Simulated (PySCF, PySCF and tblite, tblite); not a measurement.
# C5H10O: a scan of pseudorotation, part 3 of 4

PySCF and tblite. Atoms count from 0.

### Step 14. Couplings, coordinate held at 0: B3LYP/6-31G*+pcJ-1

What the job is given:

```
{"job": {"kind": "j", "xc": "B3LYP", "basis": {"default": "6-31G*", "H": "pcJ-1"}, "nuclei": ["H"], "every": 4, "pop": false}, "charge": 0, "multiplicity": 1}
C     -1.718966     0.448199     0.095180
C     -0.517919    -0.488717     0.136366
C      0.690667     0.120035     0.872858
C      1.683155     0.394914    -0.262129
O      1.443974    -0.616593    -1.213076
C      0.043685    -0.773817    -1.276720
H     -1.442906     1.406632    -0.339628
H     -2.516503     0.013815    -0.504082
H     -2.099316     0.620750     1.099672
H     -0.818227    -1.424133     0.613701
H      1.117186    -0.598150     1.572302
H      0.431300     1.026003     1.416196
H      1.494814     1.384978    -0.706061
H      2.728638     0.330954     0.039297
H     -0.380368    -0.057745    -1.996582
H     -0.158281    -1.786621    -1.626919
```

The log of the run:

```text
coarse grid: 12720 points
cycle   1  E = -271.7336840295  dE =  6.564e-01  |g| = 6.366e-01  |ddm| = 3.226e+00
cycle   2  E = -271.6478285980  dE =  8.586e-02  |g| = 9.269e-01  |ddm| = 1.451e+00
cycle   3  E = -271.8207856197  dE = -1.730e-01  |g| = 1.001e-01  |ddm| = 9.399e-01
cycle   4  E = -271.8225639920  dE = -1.778e-03  |g| = 4.039e-02  |ddm| = 1.079e-01
cycle   5  E = -271.8229463749  dE = -3.824e-04  |g| = 6.937e-03  |ddm| = 4.109e-02
cycle   6  E = -271.8229562109  dE = -9.836e-06  |g| = 1.976e-03  |ddm| = 7.841e-03
final grid: 120968 points
cycle   7  E = -271.7756837563  dE = -4.030e-05  |g| = 7.835e-03  |ddm| = 2.615e-02
cycle   8  E = -271.7756722877  dE =  1.147e-05  |g| = 1.051e-02  |ddm| = 1.620e-02
cycle   9  E = -271.7756992753  dE = -2.699e-05  |g| = 9.619e-04  |ddm| = 9.588e-03
cycle  10  E = -271.7756994435  dE = -1.682e-07  |g| = 2.879e-04  |ddm| = 1.067e-03
cycle  11  E = -271.7756994587  dE = -1.519e-08  |g| = 4.867e-05  |ddm| = 2.571e-04
cycle  12  E = -271.7756994592  dE = -4.512e-10  |g| = 1.953e-05  |ddm| = 5.331e-05
converged SCF energy = -271.7756994592

Indirect spin-spin couplings (Hz)
  i      j    bonds     total        FC       PSO       DSO        SD
  6 H    7 H    2    -13.341   -12.876     2.032    -2.498         -
  6 H    8 H    2    -13.234   -12.761     2.038    -2.510         -
  6 H    9 H    3     13.637    14.533     1.865    -2.761         -
  6 H   10 H    4     -0.746    -0.238     1.134    -1.642         -
  6 H   12 H    5      0.455     0.031    -1.068     1.492         -
  6 H   13 H    5     -0.365    -0.024     0.727    -1.068         -
  6 H   14 H    4      0.156    -0.363    -1.150     1.670         -
  6 H   15 H    4     -0.502    -0.050     0.982    -1.434         -
  7 H    8 H    2    -13.867   -13.370     2.120    -2.616         -
  7 H    9 H    3      3.578     3.651     0.294    -0.368         -
  7 H   10 H    4      0.436     0.921     1.191    -1.676         -
  7 H   11 H    4      0.221     0.692     1.093    -1.564         -
  7 H   12 H    5     -0.306    -0.049     0.565    -0.822         -
  7 H   15 H    4     -0.299    -0.299     0.016    -0.016         -
  8 H    9 H    3      4.037     4.072     0.207    -0.242         -
  8 H   10 H    4     -0.461    -0.247     0.453    -0.667         -
  8 H   12 H    5     -0.152     0.056     0.465    -0.674         -
  8 H   15 H    4     -0.302     0.156     1.101    -1.559         -
  9 H   10 H    3     12.240    11.947    -0.449     0.742         -
  9 H   11 H    3      1.425     1.978     1.159    -1.711         -
  9 H   12 H    4     -1.042    -0.411     1.422    -2.053         -
  9 H   13 H    4     -0.359     0.147     1.112    -1.617         -
  9 H   14 H    3      6.322     7.042     1.465    -2.185         -
  9 H   15 H    3      9.191     8.935    -0.341     0.597         -
 10 H   11 H    2    -12.384   -12.057     1.838    -2.165         -
 10 H   12 H    3     11.159    12.037     1.702    -2.580         -
 10 H   13 H    3      8.880     8.771    -0.088     0.197         -
 10 H   14 H    4     -0.987    -0.336     1.475    -2.126         -
 10 H   15 H    4     -0.487    -0.134     0.718    -1.072         -
 11 H   12 H    3      6.589     6.422    -0.178     0.346         -
 11 H   13 H    3      0.262     0.659     0.863    -1.260         -
 11 H   14 H    4     -0.698    -0.337     0.779    -1.140         -
 11 H   15 H    4     -1.132    -0.476     1.459    -2.116         -
 12 H   13 H    2     -9.047    -8.626     1.696    -2.117         -
 12 H   14 H    4      0.242     0.014    -0.605     0.833         -
 12 H   15 H    4     -1.527    -0.790     1.474    -2.211         -
 13 H   14 H    4     -1.543    -0.833     1.421    -2.131         -
 13 H   15 H    4     -0.496     0.169     1.459    -2.124         -
 14 H   15 H    2     -9.422    -9.052     1.599    -1.969         -
```

Run time: 18 s. Hardware: 1 thread of Arm Neoverse V1, shared host; peak memory 0.87 GiB.

In short: HOMO -6.73 eV, LUMO 1.23 eV; dipole 1.51 D.

### Step 15. Couplings, coordinate held at 72: B3LYP/6-31G*+pcJ-1

What the job is given:

```
{"job": {"kind": "j", "xc": "B3LYP", "basis": {"default": "6-31G*", "H": "pcJ-1"}, "nuclei": ["H"], "every": 4, "pop": false}, "charge": 0, "multiplicity": 1}
C     -1.867271     0.162502     0.258868
C     -0.471778    -0.411868     0.082347
C      0.640814     0.452744     0.687198
C      1.863901     0.115487    -0.179376
O      1.399119    -0.590814    -1.320943
C     -0.007037    -0.489760    -1.375322
H     -1.930313     1.157957    -0.175864
H     -2.603244    -0.472683    -0.228363
H     -2.115977     0.231199     1.315424
H     -0.428904    -1.415253     0.517071
H      0.814383     0.237697     1.739151
H      0.382670     1.507683     0.586194
H      2.394625     1.021363    -0.498344
H      2.574403    -0.535198     0.340475
H     -0.307260     0.420878    -1.917492
H     -0.382169    -1.362189    -1.912239
```

The log of the run:

```text
coarse grid: 12720 points
cycle   1  E = -271.7348061075  dE =  6.549e-01  |g| = 6.380e-01  |ddm| = 3.229e+00
cycle   2  E = -271.6525062956  dE =  8.230e-02  |g| = 9.207e-01  |ddm| = 1.465e+00
cycle   3  E = -271.8220371323  dE = -1.695e-01  |g| = 9.819e-02  |ddm| = 9.345e-01
cycle   4  E = -271.8237652021  dE = -1.728e-03  |g| = 3.927e-02  |ddm| = 1.065e-01
cycle   5  E = -271.8241278132  dE = -3.626e-04  |g| = 6.757e-03  |ddm| = 4.076e-02
cycle   6  E = -271.8241371187  dE = -9.305e-06  |g| = 2.138e-03  |ddm| = 7.859e-03
final grid: 120968 points
cycle   7  E = -271.7767914699  dE = -4.097e-05  |g| = 7.922e-03  |ddm| = 2.461e-02
cycle   8  E = -271.7767788932  dE =  1.258e-05  |g| = 1.086e-02  |ddm| = 1.665e-02
cycle   9  E = -271.7768070723  dE = -2.818e-05  |g| = 1.037e-03  |ddm| = 9.899e-03
cycle  10  E = -271.7768072745  dE = -2.021e-07  |g| = 2.595e-04  |ddm| = 1.126e-03
cycle  11  E = -271.7768072868  dE = -1.236e-08  |g| = 5.141e-05  |ddm| = 2.395e-04
cycle  12  E = -271.7768072873  dE = -5.186e-10  |g| = 2.030e-05  |ddm| = 5.394e-05
converged SCF energy = -271.7768072873

Indirect spin-spin couplings (Hz)
  i      j    bonds     total        FC       PSO       DSO        SD
  6 H    7 H    2    -13.411   -12.928     2.069    -2.552         -
  6 H    8 H    2    -13.669   -13.181     2.070    -2.558         -
  6 H    9 H    3     12.403    13.290     1.864    -2.751         -
  6 H   10 H    4     -0.522    -0.191     0.739    -1.070         -
  6 H   11 H    4      0.197    -0.335    -1.199     1.730         -
  6 H   12 H    5     -0.166    -0.025     0.314    -0.455         -
  6 H   13 H    5     -0.279     0.112     0.939    -1.330         -
  6 H   14 H    4      0.247    -0.288    -1.172     1.707         -
  6 H   15 H    4     -0.440    -0.154     0.658    -0.944         -
  7 H    8 H    2    -14.143   -13.637     2.152    -2.658         -
  7 H    9 H    3      3.494     3.550     0.231    -0.287         -
  7 H   10 H    4     -1.070    -0.604     1.078    -1.543         -
  7 H   11 H    4     -0.207     0.243     1.054    -1.505         -
  7 H   13 H    5     -0.211     0.160     0.911    -1.282         -
  7 H   14 H    4     -0.205    -0.213     0.030    -0.023         -
  8 H    9 H    3      3.551     3.615     0.247    -0.311         -
  8 H   11 H    4     -0.164    -0.201    -0.103     0.140         -
  8 H   13 H    5     -0.260     0.015     0.707    -0.982         -
  8 H   14 H    4     -0.633    -0.201     1.038    -1.470         -
  8 H   15 H    4     -1.026    -0.577     1.077    -1.526         -
  9 H   10 H    3      8.327     8.158    -0.169     0.337         -
  9 H   11 H    3     10.849    11.694     1.731    -2.576         -
  9 H   12 H    4     -1.114    -0.477     1.396    -2.033         -
  9 H   13 H    4     -0.197    -0.176    -0.019    -0.002         -
  9 H   14 H    3      9.768    10.661     1.734    -2.627         -
  9 H   15 H    3      6.733     6.595    -0.107     0.245         -
 10 H   11 H    2    -12.447   -12.141     1.812    -2.118         -
 10 H   12 H    3      1.925     2.464     1.117    -1.656         -
 10 H   13 H    3      9.229     9.045    -0.203     0.387         -
 10 H   14 H    4     -0.916    -0.310     1.353    -1.959         -
 10 H   15 H    4      0.282     0.863     1.336    -1.918         -
 11 H   12 H    3     11.794    11.565    -0.368     0.597         -
 11 H   13 H    3      8.623     9.413     1.519    -2.309         -
 11 H   15 H    4     -1.011    -0.370     1.331    -1.973         -
 12 H   13 H    2     -8.969    -8.565     1.720    -2.124         -
 12 H   15 H    4     -1.292    -0.572     1.530    -2.250         -
 13 H   14 H    4     -0.891    -0.146     1.566    -2.310         -
 13 H   15 H    4     -1.184    -0.607     1.219    -1.796         -
 14 H   15 H    2     -8.538    -8.164     1.595    -1.969         -
```

It took 18 s on 1 thread of Arm Neoverse V1, shared host; peak memory 0.87 GiB.

Key values: HOMO -6.55 eV, LUMO 1.24 eV; dipole 1.66 D.

### Step 16. Couplings, coordinate held at 144: B3LYP/6-31G*+pcJ-1

What the job is given:

```
{"job": {"kind": "j", "xc": "B3LYP", "basis": {"default": "6-31G*", "H": "pcJ-1"}, "nuclei": ["H"], "every": 4, "pop": false}, "charge": 0, "multiplicity": 1}
C     -1.848644     0.185029     0.258185
C     -0.450508    -0.389943     0.086296
C      0.651174     0.483759     0.697105
C      1.847056     0.126270    -0.180055
O      1.322247    -0.011934    -1.483953
C     -0.010219    -0.490213    -1.388904
H     -1.910825     1.175093    -0.188699
H     -2.585194    -0.457208    -0.219540
H     -2.094475     0.266446     1.314956
H     -0.412959    -1.384806     0.541309
H      0.823749     0.278421     1.750823
H      0.401879     1.538301     0.571728
H      2.619541     0.896006    -0.212930
H      2.298364    -0.821807     0.151664
H     -0.632872     0.134502    -2.037616
H     -0.058722    -1.523531    -1.754103
```

The log of the run:

```text
coarse grid: 12720 points
cycle   1  E = -271.7331615065  dE =  6.556e-01  |g| = 6.409e-01  |ddm| = 3.226e+00
cycle   2  E = -271.6446499509  dE =  8.851e-02  |g| = 9.374e-01  |ddm| = 1.455e+00
cycle   3  E = -271.8212118878  dE = -1.766e-01  |g| = 9.902e-02  |ddm| = 9.343e-01
cycle   4  E = -271.8229647598  dE = -1.753e-03  |g| = 4.008e-02  |ddm| = 1.068e-01
cycle   5  E = -271.8233419802  dE = -3.772e-04  |g| = 7.166e-03  |ddm| = 4.163e-02
cycle   6  E = -271.8233526725  dE = -1.069e-05  |g| = 2.045e-03  |ddm| = 8.370e-03
cycle   7  E = -271.8233536607  dE = -9.882e-07  |g| = 2.687e-04  |ddm| = 1.774e-03
final grid: 120968 points
cycle   8  E = -271.7763608437  dE = -4.480e-05  |g| = 7.472e-03  |ddm| = 2.450e-02
cycle   9  E = -271.7763515771  dE =  9.267e-06  |g| = 9.888e-03  |ddm| = 1.437e-02
cycle  10  E = -271.7763746656  dE = -2.309e-05  |g| = 1.088e-03  |ddm| = 8.540e-03
cycle  11  E = -271.7763748904  dE = -2.248e-07  |g| = 2.461e-04  |ddm| = 1.107e-03
cycle  12  E = -271.7763749018  dE = -1.145e-08  |g| = 5.145e-05  |ddm| = 2.376e-04
cycle  13  E = -271.7763749023  dE = -4.973e-10  |g| = 2.021e-05  |ddm| = 5.944e-05
converged SCF energy = -271.7763749023

Indirect spin-spin couplings (Hz)
  i      j    bonds     total        FC       PSO       DSO        SD
  6 H    7 H    2    -13.319   -12.834     2.064    -2.549         -
  6 H    8 H    2    -13.437   -12.944     2.054    -2.547         -
  6 H    9 H    3     12.514    13.406     1.863    -2.754         -
  6 H   10 H    4     -0.513    -0.179     0.741    -1.075         -
  6 H   11 H    4      0.186    -0.356    -1.214     1.756         -
  6 H   12 H    5     -0.300    -0.063     0.536    -0.773         -
  6 H   13 H    5     -0.283     0.118     0.965    -1.366         -
  6 H   14 H    4      0.201    -0.313    -1.117     1.631         -
  6 H   15 H    4     -0.518    -0.106     0.926    -1.338         -
  7 H    8 H    2    -13.946   -13.439     2.143    -2.649         -
  7 H    9 H    3      3.837     3.893     0.235    -0.291         -
  7 H   10 H    4     -1.078    -0.611     1.074    -1.541         -
  7 H   11 H    4     -0.313     0.142     1.043    -1.498         -
  7 H   13 H    5     -0.322     0.003     0.819    -1.144         -
  7 H   15 H    4     -0.207    -0.242    -0.063     0.098         -
  8 H    9 H    3      3.425     3.479     0.241    -0.295         -
  8 H   11 H    4     -0.240    -0.276    -0.111     0.147         -
  8 H   12 H    5     -0.220     0.099     0.818    -1.137         -
  8 H   13 H    5     -0.261     0.008     0.703    -0.972         -
  8 H   15 H    4     -0.299     0.151     1.094    -1.545         -
  9 H   10 H    3      7.623     7.457    -0.157     0.323         -
  9 H   11 H    3     10.765    11.612     1.732    -2.579         -
  9 H   12 H    4     -1.047    -0.431     1.285    -1.901         -
  9 H   14 H    3      7.530     8.296     1.518    -2.283         -
  9 H   15 H    3     10.487    10.192    -0.446     0.742         -
 10 H   11 H    2    -11.790   -11.462     1.830    -2.158         -
 10 H   12 H    3     -0.049     0.306     0.795    -1.150         -
 10 H   13 H    3      4.601     4.510     0.002     0.089         -
 10 H   14 H    4     -1.183    -0.554     1.402    -2.031         -
 10 H   15 H    4     -0.802    -0.295     1.177    -1.685         -
 11 H   12 H    3      7.499     7.431    -0.044     0.112         -
 11 H   13 H    3     11.451    12.363     1.748    -2.660         -
 11 H   14 H    4     -0.202    -0.161     0.013    -0.055         -
 11 H   15 H    4     -1.047    -0.389     1.432    -2.089         -
 12 H   13 H    2     -8.623    -8.194     1.713    -2.142         -
 12 H   14 H    4     -1.134    -0.560     1.201    -1.776         -
 12 H   15 H    4     -1.312    -0.589     1.535    -2.257         -
 13 H   14 H    4     -0.833    -0.090     1.565    -2.308         -
 14 H   15 H    2     -8.905    -8.551     1.604    -1.958         -
```

Run time: 18 s. Hardware: 1 thread of Arm Neoverse V1, shared host; peak memory 0.88 GiB.

In short: HOMO -6.56 eV, LUMO 1.27 eV; dipole 1.68 D.

### Step 17. Couplings, coordinate held at 216: B3LYP/6-31G*+pcJ-1

What the job is given:

```
{"job": {"kind": "j", "xc": "B3LYP", "basis": {"default": "6-31G*", "H": "pcJ-1"}, "nuclei": ["H"], "every": 4, "pop": false}, "charge": 0, "multiplicity": 1}
C     -1.726100     0.470752     0.049446
C     -0.545892    -0.492367     0.119352
C      0.651071     0.122991     0.869161
C      1.669446     0.436820    -0.245428
O      0.990495     0.286279    -1.472951
C      0.047243    -0.740858    -1.277714
H     -1.426890     1.387163    -0.454249
H     -2.549427     0.023452    -0.503603
H     -2.077578     0.717261     1.049250
H     -0.867041    -1.430582     0.576962
H      1.072421    -0.571342     1.594150
H      0.353848     1.028902     1.394542
H      2.055651     1.456103    -0.204990
H      2.516050    -0.264704    -0.200174
H     -0.687156    -0.677429    -2.080535
H      0.542130    -1.724108    -1.315321
```

The log of the run:

```text
coarse grid: 12720 points
cycle   1  E = -271.7328047515  dE =  6.585e-01  |g| = 6.398e-01  |ddm| = 3.226e+00
cycle   2  E = -271.6344542702  dE =  9.835e-02  |g| = 9.580e-01  |ddm| = 1.488e+00
cycle   3  E = -271.8207445779  dE = -1.863e-01  |g| = 1.006e-01  |ddm| = 9.872e-01
cycle   4  E = -271.8225319585  dE = -1.787e-03  |g| = 4.167e-02  |ddm| = 1.096e-01
cycle   5  E = -271.8229368265  dE = -4.049e-04  |g| = 7.768e-03  |ddm| = 4.193e-02
cycle   6  E = -271.8229494175  dE = -1.259e-05  |g| = 1.862e-03  |ddm| = 8.560e-03
cycle   7  E = -271.8229502252  dE = -8.078e-07  |g| = 3.047e-04  |ddm| = 1.631e-03
final grid: 120968 points
cycle   8  E = -271.7757442888  dE = -4.170e-05  |g| = 7.205e-03  |ddm| = 2.532e-02
cycle   9  E = -271.7757362905  dE =  7.998e-06  |g| = 9.299e-03  |ddm| = 1.379e-02
cycle  10  E = -271.7757574698  dE = -2.118e-05  |g| = 8.858e-04  |ddm| = 8.012e-03
cycle  11  E = -271.7757576065  dE = -1.366e-07  |g| = 3.017e-04  |ddm| = 9.594e-04
cycle  12  E = -271.7757576236  dE = -1.712e-08  |g| = 5.149e-05  |ddm| = 2.839e-04
cycle  13  E = -271.7757576241  dE = -4.934e-10  |g| = 1.897e-05  |ddm| = 5.976e-05
converged SCF energy = -271.7757576241

Indirect spin-spin couplings (Hz)
  i      j    bonds     total        FC       PSO       DSO        SD
  6 H    7 H    2    -13.422   -12.971     1.988    -2.440         -
  6 H    8 H    2    -13.306   -12.846     2.011    -2.472         -
  6 H    9 H    3     14.246    15.147     1.852    -2.752         -
  6 H   10 H    4     -0.669    -0.145     1.159    -1.683         -
  6 H   13 H    5     -0.429     0.003     0.962    -1.394         -
  6 H   15 H    4     -0.883    -0.308     1.216    -1.791         -
  7 H    8 H    2    -13.531   -13.049     2.105    -2.587         -
  7 H    9 H    3      3.884     3.921     0.227    -0.264         -
  7 H   10 H    4      0.481     0.968     1.187    -1.675         -
  7 H   11 H    4      0.471     0.939     1.086    -1.554         -
  7 H   12 H    5     -0.306     0.100     0.899    -1.304         -
  7 H   13 H    5     -0.278     0.166     1.071    -1.514         -
  7 H   14 H    4      0.298    -0.147    -0.964     1.409         -
  7 H   15 H    4     -0.270     0.066     0.731    -1.067         -
  8 H    9 H    3      3.577     3.677     0.329    -0.429         -
  8 H   10 H    4     -0.543    -0.324     0.464    -0.683         -
  8 H   12 H    5     -0.259    -0.022     0.539    -0.776         -
  8 H   13 H    5     -0.224     0.176     0.995    -1.395         -
  8 H   15 H    4      1.740     2.244     1.252    -1.756         -
  9 H   10 H    3     10.294    10.066    -0.337     0.566         -
  9 H   11 H    3      1.423     1.975     1.163    -1.715         -
  9 H   12 H    4     -1.129    -0.491     1.434    -2.073         -
  9 H   13 H    4     -0.669    -0.354     0.687    -1.002         -
  9 H   14 H    3      0.137     0.501     0.850    -1.215         -
  9 H   15 H    3      6.292     6.067    -0.269     0.494         -
 10 H   11 H    2    -12.798   -12.483     1.823    -2.137         -
 10 H   12 H    3      2.554     3.143     1.190    -1.779         -
 10 H   13 H    3     10.777    10.518    -0.355     0.614         -
 10 H   14 H    4     -1.215    -0.568     1.393    -2.040         -
 10 H   15 H    4     -0.215    -0.161     0.087    -0.141         -
 11 H   12 H    3     10.485    10.282    -0.283     0.486         -
 11 H   13 H    3      7.466     8.203     1.450    -2.187         -
 11 H   14 H    4      0.233     0.789     1.211    -1.767         -
 11 H   15 H    4     -0.950    -0.324     1.428    -2.054         -
 12 H   13 H    2     -9.260    -8.844     1.707    -2.122         -
 12 H   14 H    4     -0.506     0.156     1.453    -2.115         -
 12 H   15 H    4     -1.475    -0.738     1.482    -2.219         -
 13 H   14 H    4     -1.480    -0.771     1.426    -2.134         -
 13 H   15 H    4      0.470     0.265    -0.545     0.750         -
 14 H   15 H    2     -8.994    -8.601     1.621    -2.014         -
```

Run time: 18 s. Hardware: 1 thread of Arm Neoverse V1, shared host; peak memory 0.86 GiB.

This run: HOMO -6.72 eV, LUMO 1.22 eV; dipole 1.53 D.

[end of part 3 of 4]
